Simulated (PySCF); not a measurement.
Geometries of 2 isomers of C2H3O2 (doublet state), from PBE0-D3(BJ)/def2-SVP geometry optimisation, gas phase in PySCF. One conformer each, no zero-point energy, no frequencies.

Problem. Which isomer lies lower at this level?
A.
```xyz
7
angstrom
C     -0.729   -0.145    0.117
O      0.524   -0.846    0.053
C      1.605   -0.114    0.096
O      1.735    1.061    0.187
H     -0.904    0.395   -0.824
H     -1.501   -0.909    0.265
H     -0.724    0.568    0.953
```
B.
```xyz
7
angstrom
O      1.298    0.957   -0.083
C      0.929   -0.224   -0.033
C     -0.460   -0.497    0.113
O     -1.264    0.543    0.184
H      1.640   -1.072   -0.099
H     -0.924   -1.482    0.174
H     -0.652    1.312    0.111
```

Solution. B. That is `O=C[CH]O` (Cc-HOCHC(O)H radical), 11.5 kcal/mol below the other.

```json
{"SMILES": "O=C[CH]O", "atoms numbered as above": "[O:1]=[CH:2][CH:3][OH:4]", "E (Eh)": "-227.99639", "relative (kcal/mol)": "0.0", "relative (kJ/mol)": "0.0", "dipole (D)": "2.03", "⟨S²⟩": "0.761"}
{"SMILES": "CO[C]=O", "atoms numbered as above": "[CH3:1][O:2][C:3]=[O:4]", "E (Eh)": "-227.97808", "relative (kcal/mol)": "11.5", "relative (kJ/mol)": "48.1", "dipole (D)": "2.67", "⟨S²⟩": "0.753"}
```

As drawn, the lower has an O–H bond, which the higher lacks.

Time and hardware: of two timed runs behind this (PBE0-D3(BJ)/def2-SVP geometry optimisation; inputs of 7 atoms), the shorter needed 7.5 s of wall time and the longer 11 s, on one thread of Arm Neoverse V2 (where recorded). Some hosts were shared with other jobs, which can slow a run.
